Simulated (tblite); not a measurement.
C4H10P (charge +1).
Atom-mapped SMILES: `[CH3:1][P+:2]1([CH3:3])[CH2:4][CH2:5]1` (hydrogens: H6, H7, H8 on C1; H9, H10, H11 on C3; H12, H13 on C4; H14, H15 on C5)

Calculated harmonic vibrations of the isolated species, GFN2-xTB (tblite), most abundant isotopes, no scaling. The method is semi-empirical: single wavenumbers can be off by several per cent or more.

Harmonic wavenumbers (cm⁻¹): 126.9, 134.6, 166.7, 199.3, 207.4, 218.5, 594.2, 733.8, 755.6, 775.5, 783.1, 804.5, 804.7, 882.0, 887.5, 916.4, 936.6, 1021.2, 1040.3, 1102.4, 1105.4, 1307.5, 1310.9, 1364.7, 1375.6, 1385.1, 1386.4, 1388.5, 1395.2, 2990.3, 2992.7, 2993.1, 2994.7, 3002.5, 3004.9, 3053.2, 3053.7, 3065.9, 3078.3.

A = 4741, B = 3884, C = 2677 MHz; mass 89.052 u (most abundant isotopes); point group C2v, symmetry number 2.

Question: What is the zero-point energy?

Answer: Half the sum of the wavenumbers: 27670 cm⁻¹ = 331.00 kJ/mol.

Question: What is S at 200 K and 1 bar for an ideal gas of classical rigid rotors and harmonic oscillators?

Answer: Translation 156.54, rotation 99.22, vibration 45.04: S = 300.8 J/(mol K).

Question: And Cp and H(200 K) − H(0)?

Answer: Cp = 88.34 J/(mol K), of which vibrations give 55.08 (their classical limit is 39 R = 324.3); H(200 K) − H(0) = 12.08 kJ/mol without the zero-point energy, 5.42 from vibrations.

Question: Which modes carry the vibrational entropy at 200 K?

Answer: 126.9 cm⁻¹: 9.35; 134.6 cm⁻¹: 8.90; 166.7 cm⁻¹: 7.28; 199.3 cm⁻¹: 6.00; 207.4 cm⁻¹: 5.72; 218.5 cm⁻¹: 5.36 J/(mol K); the other 33 give 2.42 together.

Question: How do the functions run with temperature in this model?

Answer: 
```tsv
T (K)	S (J/(mol K))	Cp (J/(mol K))	H − H(0) (kJ/mol)	G − H(0) (kJ/mol)	ln q(vib)
50	212.4	42.9	1.77	-8.85	0.06
100	249.1	63.6	4.48	-20.43	0.58
298.15	341.7	119.4	22.22	-79.64	3.77
373.15	371.1	144.0	32.11	-106.38	5.03
500	418.4	179.6	52.73	-156.50	7.22
750	501.3	228.7	104.23	-271.75	11.53
1000	571.9	261.6	165.77	-406.12	15.65
```

q(vib) and H(0) count from the zero-point level.

Question: Blend soft modes into free rotors: weight 1/[1 + (100 cm⁻¹/ν̃)⁴] for the oscillator and the rest for a rotor with moment μB/(μ + B), μ = h/(8π²ν), B = 10⁻⁴⁴ kg m². What vibrational entropy results?

Answer: 45.40 J/(mol K) in place of 45.04, which changes −T·S at 200 K by -0.07 kJ/mol.

Hindered rotation and anharmonicity are outside this model.

Run time: the GFN2-xTB harmonic vibrations run behind this (15 atoms in its input) took 0.27 s (wall time) on one thread of Arm Neoverse V2, with a peak memory of 0.18 GiB. The host was shared with other jobs, which can slow a run.
